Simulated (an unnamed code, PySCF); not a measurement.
System: CH3Cl2Si, net charge 0, doublet state. It need not be the lowest isomer of its formula. 
Coordinates optimised at B3LYP-D3(BJ)/def2-TZVP (unnamed code):
```xyz
7

Si    -0.1118     0.5614    -0.1945
Cl     0.4691    -0.9445    -1.4955
Cl     0.7343     0.2027     1.6639
C     -1.9767     0.5318    -0.0272
H     -2.4430     0.7001    -0.9982
H     -2.3031     1.3053     0.6685
H     -2.2868    -0.4443     0.3533
```
Charge 0, spin multiplicity 2.


Wanted: enthalpy of formation at 298 K (from the atomisation energy, B3LYP-D3(BJ)/def2-TZVP harmonic zero-point and thermal terms from the unnamed code, and the atoms' enthalpies of formation in the G2/97 table, which holds older values for B and Si; no spin-orbit terms, and no core term in the frozen-core levels), in kcal/mol. Correlated levels leave the core frozen unless marked. Open shells are spin-unrestricted. Spin-orbit coupling is left out. Non-relativistic unless marked X2C. The coupled-cluster limit lacks core correlation, which all-electron functionals hold. Basis-set limits of correlation are two-point, X^-3; Hartree-Fock from the larger set. [CCSD(T)-MP2]/basis is that difference in the basis named.

```
level                           program  enthalpy of formation at 298 K (kcal/mol)
-----------------------  --------------  -----------------------------------------
HF/def2-TZVPD                     PySCF                                       81.7
HF-D4/def2-TZVPD          PySCF + dftd4                                       66.6
PBE-D3(BJ)/def2-TZVPD   unnamed + dftd3                                      -65.7
BLYP-D3(BJ)/def2-TZVPD  unnamed + dftd3                                      -48.8
BLYP-D4/def2-TZVPD      unnamed + dftd4                                      -48.4
B3LYP-D4/def2-TZVPD     unnamed + dftd4                                      -51.7
TPSSh-D3(BJ)/def2-TZVPD   PySCF + dftd3                                      -61.8
```

### Question
Estimate the value at RI-MP2/CBS(cc-pV(T+d)Z,cc-pV(Q+d)Z)+[CCSD(T)-MP2]/cc-pV(T+d)Z as computed with the unnamed code.

### Answer
-54.9 kcal/mol
